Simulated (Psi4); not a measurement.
# M06-2X/3-21G (sweep point 2) run of PH3S (SMILES [PH3]=S)

Aim: the energy change on altering one bond length of PH3S at M06-2X/3-21G (sweep point 2), from 2 runs. 

The calculation is run with Psi4 1.11.

## (1) The structure to begin with

PH3S: 5 atoms, total charge 0, spin state singlet. As SMILES, `[PH3]=S`. Geometry: relaxed at GFN2-xTB.

Bond lengths: P1–S2 1.914 Å, P1–H3 1.394 Å, P1–H4 1.394 Å, P1–H5 1.394 Å. Angles: S2–P1–H3 118.2°, S2–P1–H4 118.2°, S2–P1–H5 118.2°, H3–P1–H4 99.6°, H3–P1–H5 99.4°, H4–P1–H5 99.4°.

## (2) A single-point energy at M06-2X/3-21G (sweep point 2)

Contents of h3ps.inp:

```
memory 1.6 GB

molecule geom {
  0 1
  P      0.007920    -0.006600     0.007660
  S      1.261690    -0.941140     1.111260
  H     -1.166840     0.461930     0.594540
  H     -0.532470    -0.676580    -1.089190
  H      0.429710     1.162380    -0.624270
  symmetry c1
}

set basis 3-21G
set reference rks
set puream true
set scf_type pk
set dft_radial_points 99
set dft_spherical_points 590

e_tot, wfn = energy('m06-2x', return_wfn=True)
print_variables()
```

Run with:

```console
$ psi4 -n 1 h3ps.inp h3ps.out
```

h3ps.out:

```text
[...]
  Running in c1 symmetry.
[...]
  Nuclear repulsion =   93.089271308523081
[...]
  Multiplicity = 1
[...]
  Nalpha       = 17
  Nbeta        = 17
[...]
    Number of basis functions: 32
[...]
   @RKS iter   1:  -737.39959210900577    1.33472e-01   1.04720e-02 DIIS/ADIIS
[...]
   @RKS iter   7:  -737.48915354782798   -8.66502e-08   7.19118e-07 DIIS
[...]
    Orbital Energies [Eh]
    ---------------------
    Doubly Occupied:
       1A    -89.246003     2A    -77.587982     3A     -8.177269
       4A     -6.921023     5A     -6.097417     6A     -6.087297
       7A     -6.087296     8A     -5.031210     9A     -5.028413
      10A     -5.028408    11A     -0.889016    12A     -0.719457
      13A     -0.530601    14A     -0.530335    15A     -0.429337
      16A     -0.286451    17A     -0.286415
[...]
  @RKS Final Energy:  -737.48915354782798
   => Energetics <=
    Nuclear Repulsion Energy =             93.0892713085230810
    One-Electron Energy =               -1204.3763779339617486
    Two-Electron Energy =                 397.4660204653336564
    DFT Exchange-Correlation Energy =     -23.6680673877230383
    Empirical Dispersion Energy =           0.0000000000000000
    VV10 Nonlocal Energy =                  0.0000000000000000
    Total Energy =                       -737.4891535478278684
[...]
 Multipole Moments:
 ------------------------------------------------------------------------------------
     Multipole            Electronic (a.u.)      Nuclear  (a.u.)        Total (a.u.)
 ------------------------------------------------------------------------------------
 L = 1.  Multiply by 2.5417464519 to convert [e a0] to [Debye]
 Dipole X            :          1.1136158           -2.3073834           -1.1937676
 Dipole Y            :         -0.8335530            1.7230471            0.8894941
 Dipole Z            :          0.9835917           -2.0341520           -1.0505602
 Magnitude           :                                                    1.8220751
[...]
```

Run time: 6 s. Hardware: 1 thread of Intel Xeon Platinum 8488C (Sapphire Rapids), shared host; peak memory 0.75 GiB.

## (3) The distorted shape at the same level

Contents of calc.dat:

```
memory 1.6 GB

molecule m {
  P      0.278116     0.328391     0.556087
  S      1.531886    -0.606149     1.659687
  H     -0.896644     0.796921     1.142967
  H     -0.532470    -0.676580    -1.089190
  H      0.699906     1.497371    -0.075843
  symmetry c1
}

set {
  puream true
  scf_type pk
  dft_radial_points 99
  dft_spherical_points 590
}

result, w = energy('m06-2x/3-21G', return_wfn=True)
```

Run with:

```console
$ psi4 calc.dat calc.out -n 1
```

calc.out:

```text
[...]
  Running in c1 symmetry.
[...]
  Nuclear repulsion =   90.579658817520325
[...]
  Multiplicity = 1
[...]
  Nalpha       = 17
  Nbeta        = 17
[...]
    Number of basis functions: 32
[...]
   @RKS iter   1:  -737.32522908158796   -7.97287e-03   1.06576e-02 DIIS/ADIIS
[...]
   @RKS iter   9:  -737.42849818941659   -2.19688e-09   9.62283e-08 DIIS
[...]
    Orbital Energies [Eh]
    ---------------------
    Doubly Occupied:
       1A    -89.267664     2A    -77.603638     3A     -8.198684
       4A     -6.929014     5A     -6.118308     6A     -6.109563
       7A     -6.108193     8A     -5.039741     9A     -5.036978
      10A     -5.035793    11A     -0.887332    12A     -0.705355
      13A     -0.530048    14A     -0.455178    15A     -0.418949
      16A     -0.300703    17A     -0.288246
[...]
  @RKS Final Energy:  -737.42849818941659
   => Energetics <=
    Nuclear Repulsion Energy =             90.5796588175203254
    One-Electron Energy =               -1199.1420139530259803
    Two-Electron Energy =                 394.7458297746143217
    DFT Exchange-Correlation Energy =     -23.6119728285252855
    Empirical Dispersion Energy =           0.0000000000000000
    VV10 Nonlocal Energy =                  0.0000000000000000
    Total Energy =                       -737.4284981894165867
[...]
 Multipole Moments:
 ------------------------------------------------------------------------------------
     Multipole            Electronic (a.u.)      Nuclear  (a.u.)        Total (a.u.)
 ------------------------------------------------------------------------------------
 L = 1.  Multiply by 2.5417464519 to convert [e a0] to [Debye]
 Dipole X            :          1.6254478           -2.5527637           -0.9273159
 Dipole Y            :         -0.4524923            1.4188228            0.9663304
 Dipole Z            :          1.8746705           -2.5322096           -0.6575391
 Magnitude           :                                                    1.4920010
[...]
```

It took 6.6 s on 1 thread of Intel Xeon Platinum 8488C (Sapphire Rapids), shared host; peak memory 0.73 GiB.

## (4) What came out

Level: M06-2X/3-21G (sweep point 2).

| quantity | value |
| --- | --- |
| first shape: total energy | -737.48915 Eh |
| first shape: dipole moment | 4.63 D |
| first shape: HOMO energy | -7.79 eV |
| first shape: LUMO energy | 1.38 eV |
| first shape: HOMO–LUMO gap | 9.18 eV |
| distorted shape: total energy | -737.42850 Eh |
| distorted shape: dipole moment | 3.79 D |
| distorted shape: HOMO energy | -7.84 eV |
| distorted shape: LUMO energy | -1.63 eV |
| distorted shape: HOMO–LUMO gap | 6.21 eV |
| energy change with the P1–H4 bond stretched from 1.394 to 2.091 Å | 1.651 eV |

In words: With the P1–H4 bond stretched from 1.394 to 2.091 Å the energy rises by 1.65 eV (159 kJ/mol). The first shape isn't relaxed at this level, so the change isn't measured from a minimum.
